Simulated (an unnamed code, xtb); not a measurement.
Redistribution: C5H12 + C2H2S → C4H10S + C3H4

Species: C5H12 (isopentane) `CCC(C)C`, singlet; C2H2S (ethynethiol) `C#CS`, singlet; C4H10S (isobutyl mercaptan) `CC(C)CS`, singlet; C3H4 (propyne) `C#CC`, singlet. The partners trade CH3 for SH; both sit on C, so the bond types are kept.

Shapes, held fixed at every level: PBE0-D4/def2-TZVP. Flexible molecules stand in one conformer, not always the lowest. Programs: unnamed code, xtb 6.7.1, xtb 6.7.1 later snapshot. Electronic energies: no zero-point or thermal term.

| level | kind | ΔE (kJ/mol) | less CCSD(T)/CBS estimate |
| --- | --- | --- | --- |
| GFN2-xTB | semi-empirical | -12.7 | +3.8 |
| HF/def2-TZVPP | Hartree–Fock | -21.4 | -4.9 |
| r2SCAN-D4/def2-TZVPP | meta-GGA | -12.3 | +4.2 |
| wB97X-V/def2-TZVPP | range-separated hybrid | -16.5 | 0.0 |
| B2PLYP/def2-TZVPP | double hybrid | -13.9 | +2.6 |
| MP2/def2-TZVPP | perturbation theory | -14.2 | +2.3 |
| CCSD(T)/def2-TZVPP | coupled cluster or CI | -14.4 | +2.1 |
| CCSD(T)/CBS estimate | coupled cluster or CI | -16.5 | 0.0 |

The highest level, CCSD(T)/CBS estimate, gives ΔE = -16.5 kJ/mol; the levels span -21.4 to -12.3. The column of differences is taken from that level and isn't an error. No measured value is set beside it here. The CBS estimate extrapolates MP2 from def2-TZVPP and def2-QZVPP and adds CCSD(T) − MP2 in the triple-zeta set, cores frozen.

Hardware: 1 to 4 threads of various AMD EPYC, Arm Neoverse and Intel Xeon processors (where recorded), plus one NVIDIA H100 GPU for 4 of the runs. Some hosts and some GPUs were shared, and the unnamed code was a development build.
